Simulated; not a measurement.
Molecular dynamics of C4H11NO

Input:

```yaml
crystal:
  periodic: [false, false, false]
  atoms:
    - { symbol: C, position_ang: [-0.085598, -2.17456, -0.378099] }
    - { symbol: C, position_ang: [0.978606, -1.111693, -0.037227] }
    - { symbol: C, position_ang: [0.366907, 0.207285, 0.532506] }
    - { symbol: O, position_ang: [1.364585, 1.043365, 1.156866] }
    - { symbol: "N", position_ang: [-0.273865, 0.985968, -0.580294] }
    - { symbol: C, position_ang: [-1.141192, 2.064923, -0.018742] }
    - { symbol: H, position_ang: [0.394363, -3.094944, -0.715815] }
    - { symbol: H, position_ang: [-0.750342, -1.831115, -1.173335] }
    - { symbol: H, position_ang: [-0.691819, -2.406917, 0.500076] }
    - { symbol: H, position_ang: [1.566145, -0.870361, -0.92842] }
    - { symbol: H, position_ang: [1.663176, -1.511097, 0.717394] }
    - { symbol: H, position_ang: [-0.348993, -0.047407, 1.340149] }
    - { symbol: H, position_ang: [1.891214, 1.36272, 0.357436] }
    - { symbol: H, position_ang: [-0.902352, 0.327621, -1.092961] }
    - { symbol: H, position_ang: [-1.578827, 2.638504, -0.841738] }
    - { symbol: H, position_ang: [-1.953666, 1.685563, 0.618448] }
    - { symbol: H, position_ang: [-0.517243, 2.731945, 0.583957] }
basis:
  gaussian: { orbitals: STO-3G }
hamiltonian:
  xc: { name: BHLYP }
  dispersion: d4
md:
  timestep: 0.5
  n_steps: 166
  ensemble: nvt_nose_hoover
  temperature: 300.0
  initial_velocities: maxwell_boltzmann
  seed: 109052
scf:
  lower_state_search: "off"
```

Run as:

```bash
$ dft run input.yaml --threads 1 --pin off --max-ram 2048MiB --backend cpu --events-out ev --progress --plain --runs-dir out
```

It starts from a relaxed structure.

Output, in part (step lines, the closing report, with atoms numbered from 0):

```
md step     0: t =     0.00 fs  T =   300.0 K  F+E_penalty+E_count = -7761.01047697 eV  E_kin = 0.581670 eV  conserved = -7760.42880698 eV  (12 SCF iters)
[... lines left out ...]
Total energy: -7760.74908912 eV, -285.2022686003 hartree
Atom 0 at    -0.128279    -2.181519    -0.364848 Å, force     0.358058     0.859285     0.895868 eV/Å
Atom 1 at     0.981302    -1.114504    -0.054112 Å, force    -1.176113    -1.214741     0.037043 eV/Å
Atom 2 at     0.425613     0.210457     0.492931 Å, force    -1.040336     1.620991     0.789200 eV/Å
Atom 3 at     1.389501     1.070946     1.209156 Å, force    -0.623010    -1.140741    -0.943088 eV/Å
Atom 4 at    -0.253969     1.029460    -0.617696 Å, force     0.436068    -0.547500     0.294433 eV/Å
Atom 5 at    -1.199038     2.023578    -0.024458 Å, force    -0.108578     0.186431     0.893754 eV/Å
Atom 6 at     0.262171    -3.129293    -0.728372 Å, force     0.421782     0.107412    -0.232274 eV/Å
Atom 7 at    -0.826549    -1.778806    -1.092802 Å, force    -0.233785    -0.096318    -0.120403 eV/Å
Atom 8 at    -0.645307    -2.400542     0.563095 Å, force    -0.481454    -0.034224     0.134571 eV/Å
Atom 9 at     1.491228    -0.967644    -0.971998 Å, force     1.268529     0.489774    -1.043392 eV/Å
Atom 10 at     1.632163    -1.504397     0.714647 Å, force     0.641820    -0.331212     0.129093 eV/Å
Atom 11 at    -0.315260    -0.065193     1.278563 Å, force     0.086125     0.238321    -0.112534 eV/Å
Atom 12 at     2.150016     1.117874     0.545758 Å, force     0.003683     0.179121    -0.043051 eV/Å
Atom 13 at    -0.875735     0.343957    -1.107784 Å, force     0.147664    -0.048124    -0.143098 eV/Å
Atom 14 at    -1.659983     2.653781    -0.792436 Å, force     0.024678    -0.291359    -0.209806 eV/Å
Atom 15 at    -1.993918     1.547828     0.582340 Å, force     0.116551     0.152965    -0.272706 eV/Å
Atom 16 at    -0.652918     2.696104     0.646945 Å, force     0.158319    -0.130081    -0.053609 eV/Å
Dipole moment:    -0.130913    -0.296387    -0.097773 e Å
```

The steps, from the saved trajectory:

| time (fs) | T (K) | potential energy less start (eV) | conserved less start (meV/atom) |
| --- | --- | --- | --- |
| 0 | 300 | 0.000 | 0.00 |
| 2.5 | 187 | 0.222 | 0.17 |
| 5 | 133 | 0.326 | 0.08 |
| 7.5 | 95 | 0.401 | 0.20 |
| 10 | 205 | 0.185 | 0.03 |
| 12.5 | 169 | 0.258 | 0.15 |
| 15 | 160 | 0.275 | 0.05 |
| 17.5 | 88 | 0.417 | 0.18 |
| 20 | 116 | 0.362 | 0.08 |
| 22.5 | 97 | 0.403 | 0.16 |
| 25 | 151 | 0.297 | 0.07 |
| 27.5 | 158 | 0.287 | 0.13 |
| 30 | 173 | 0.259 | 0.08 |
| 32.5 | 128 | 0.349 | 0.14 |
| 35 | 132 | 0.344 | 0.11 |
| 37.5 | 160 | 0.293 | 0.11 |
| 40 | 192 | 0.234 | 0.11 |
| 42.5 | 194 | 0.234 | 0.10 |
| 45 | 158 | 0.308 | 0.13 |
| 47.5 | 141 | 0.344 | 0.10 |
| 50 | 122 | 0.385 | 0.16 |
| 52.5 | 168 | 0.298 | 0.09 |
| 55 | 182 | 0.276 | 0.15 |
| 57.5 | 205 | 0.235 | 0.07 |
| 60 | 145 | 0.359 | 0.17 |
| 62.5 | 152 | 0.348 | 0.09 |
| 65 | 142 | 0.373 | 0.18 |
| 67.5 | 205 | 0.254 | 0.06 |
| 70 | 165 | 0.340 | 0.17 |
| 72.5 | 175 | 0.324 | 0.07 |
| 75 | 117 | 0.443 | 0.20 |
| 77.5 | 156 | 0.371 | 0.08 |
| 80 | 136 | 0.417 | 0.20 |
| 82.5 | 221 | 0.255 | 0.05 |

The run went to its last step. The conserved energy stayed within 0.21 meV per atom of its start (net change 0.076 meV per atom), so the integration is sound. The mean temperature of the second half is 46 % below the set value. A run of 0.083 ps of so small a system gives no equilibrium averages. Limits of this set-up: minimal basis.

The same pairs are bonded in the first frame and the last. Pairs count as bonded within 1.25 times the sum of covalent radii (0.12 Å more for H–H).

Last frame:

```xyz
17
Properties=species:S:1:pos:R:3
C -0.128 -2.182 -0.365
C 0.981 -1.115 -0.054
C 0.426 0.210 0.493
O 1.389 1.071 1.209
N -0.254 1.030 -0.618
C -1.199 2.024 -0.025
H 0.262 -3.129 -0.728
H -0.827 -1.779 -1.093
H -0.645 -2.401 0.563
H 1.491 -0.968 -0.972
H 1.632 -1.504 0.715
H -0.315 -0.065 1.279
H 2.150 1.118 0.546
H -0.876 0.344 -1.108
H -1.660 2.654 -0.792
H -1.994 1.548 0.582
H -0.653 2.696 0.647
```

Run time: 8.3 min on 1 thread of Arm Neoverse V1, with other jobs on the host, peak memory 0.099 GiB.
